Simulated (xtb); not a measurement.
# GFN2-xTB run of CH5BO (SMILES CBO)

Aim: a geometry optimisation of CH5BO. 

The calculation is run with xtb 6.7.1 later snapshot.

1 further run of the same task is left out (set aside as unsound or not needed).

## Step 1: Starting point

The species is CH5BO (8 atoms), meant as a singlet with charge 0. As SMILES, `CBO`. The coordinates come from a PBE0-D4/def2-TZVP relaxation. This is one conformer, not always the lowest. The run starts from this shape.

Bond lengths: C1–B2 1.559 Å, B2–O3 1.357 Å, C1–H4 1.092 Å, C1–H5 1.096 Å, C1–H6 1.096 Å, B2–H7 1.207 Å, O3–H8 0.960 Å. Angles: C1–B2–O3 119.4°, C1–B2–H7 121.8°, O3–B2–H7 118.7°, B2–C1–H4 113.4°, B2–C1–H5 110.2°, B2–C1–H6 110.2°, B2–O3–H8 113.1°, H4–C1–H5 108.7°, H4–C1–H6 108.7°, H5–C1–H6 105.3°.

## Step 2: A structure relaxation at GFN2-xTB

Input file .CHRG:

```
0
```

Input file .UHF:

```
0
```

Input file mol.xyz:

```xyz
8
start
C     -0.61860     0.71030    -0.32460
B      0.50880    -0.24010     0.18020
O      0.24070    -1.55830     0.35560
H     -1.56830     0.20120    -0.49940
H     -0.30850     1.20510    -1.25190
H     -0.78050     1.52010     0.39570
H      1.62050     0.16310     0.42080
H      0.99820    -2.05840     0.66770
```

Command:

```
$ xtb mol.xyz -o vtight > run.log
```

The program printed:

```text
* xtb version 6.7.1
[...]
          :  # basis functions                  17          :
[...]
          :  # electrons                        18          :
[...]
          :  Hamiltonian                  GFN2-xTB          :
[...]
          :  net charge                          0          :
          :  unpaired electrons                  0          :
[...]
   *** convergence criteria satisfied after 11 iterations ***
[...]
   *** GEOMETRY OPTIMIZATION CONVERGED AFTER 8 ITERATIONS ***
[...]
   *** convergence criteria satisfied after 3 iterations ***
[...]
         ::                     SUMMARY                     ::
         :::::::::::::::::::::::::::::::::::::::::::::::::::::
         :: total energy             -10.022610579918 Eh    ::
         :: gradient norm              0.000061913596 Eh/a0 ::
         :: HOMO-LUMO gap              5.792405299340 eV    ::
         ::.................................................::
         :: SCC energy               -10.130095433407 Eh    ::
         :: -> isotropic ES            0.044926124399 Eh    ::
         :: -> anisotropic ES          0.005024533078 Eh    ::
         :: -> anisotropic XC          0.001431689905 Eh    ::
         :: -> dispersion             -0.002382396760 Eh    ::
         :: repulsion energy           0.107484853489 Eh    ::
         :: add. restraining           0.000000000000 Eh    ::
         :: total charge              -0.000000000000 e     ::
         :::::::::::::::::::::::::::::::::::::::::::::::::::::
[...]
         9        2.0000           -0.4005092             -10.8984 (HOMO)
        10                         -0.1876423              -5.1060 (LUMO)
[...]
     #   Z          covCN         q      C6AA      α(0)
     1   6          3.673    -0.196    24.623     7.111
     2   5          2.620     0.334    16.930     6.961
     3   8          1.594    -0.423    21.335     6.234
     4   1          0.925     0.040     2.443     2.444
     5   1          0.925     0.039     2.466     2.456
     6   1          0.925     0.039     2.466     2.456
     7   1          0.933    -0.129     6.710     4.050
     8   1          0.806     0.296     0.733     1.344
[...]
     #   Z sym  total        # sym  WBO       # sym  WBO       # sym  WBO
 ---------------------------------------------------------------------------
     1   6      3.978 --     2      1.017     4      0.988     5      0.969
                             6      0.969
     2   5      3.325 --     3      1.308     1      1.017     7      0.953
     3   8      2.241 --     2      1.308     8      0.889
     4   1      0.998 --     1      0.988
     5   1      0.999 --     1      0.969
     6   1      0.999 --     1      0.969
     7   1      0.983 --     2      0.953
     8   1      0.912 --     3      0.889
 ---------------------------------------------------------------------------
[...]
molecular dipole:
                 x           y           z       tot (Debye)
 q only:        0.299      -0.205       0.125
   full:        0.389      -0.313       0.171       1.342
molecular quadrupole (traceless):
[...]
          | TOTAL ENERGY              -10.022610579918 Eh   |
          | GRADIENT NORM               0.000061913596 Eh/α |
          | HOMO-LUMO GAP               5.792405299340 eV   |
           -------------------------------------------------
[...]
```

Standard error:

```text
normal termination of xtb
```

Run time: 0.043 s. Hardware: 1 thread of Arm Neoverse V1, shared host.

The path in brief:

```tsv
step	energy from the first frame kept (eV)
0	0.0000
1	-0.0238
2	-0.0320
3	-0.0332
4	-0.0337
5	-0.0336
6	-0.0338
7	-0.0338
```

After the run. Bond lengths: C1–B2 1.583 Å, B2–O3 1.334 Å, C1–H4 1.086 Å, C1–H5 1.088 Å, C1–H6 1.088 Å, B2–H7 1.185 Å, O3–H8 0.957 Å. Angles: C1–B2–O3 118.0°, C1–B2–H7 120.5°, O3–B2–H7 121.5°, B2–C1–H4 112.5°, B2–C1–H5 110.8°, B2–C1–H6 110.8°, B2–O3–H8 118.0°, H4–C1–H5 108.0°, H4–C1–H6 108.0°, H5–C1–H6 106.3°.

## Step 3: What came out

At GFN2-xTB:

| quantity | value |
| --- | --- |
| total energy at the end | -10.02261 Eh |
| dipole moment | 1.34 D |
| HOMO energy | -10.90 eV |
| LUMO energy | -5.11 eV |
| HOMO–LUMO gap | 5.79 eV |
| dispersion energy | -6.25 kJ/mol |
| mean polarisability (D4 model) | 33.1 bohr³ |

In words: At the final geometry: Bond lengths: C1–B2 1.583 Å, B2–O3 1.334 Å, C1–H4 1.086 Å, C1–H5 1.088 Å, C1–H6 1.088 Å, B2–H7 1.185 Å, O3–H8 0.957 Å. Angles: C1–B2–O3 118.0°, C1–B2–H7 120.5°, O3–B2–H7 121.5°, B2–C1–H4 112.5°, B2–C1–H5 110.8°, B2–C1–H6 110.8°, B2–O3–H8 118.0°, H4–C1–H5 108.0°, H4–C1–H6 108.0°, H5–C1–H6 106.3°. The optimisation took 8 steps and changed the energy by -0.034 eV. Mulliken charges run from -0.42 on O3 to +0.33 on B2.
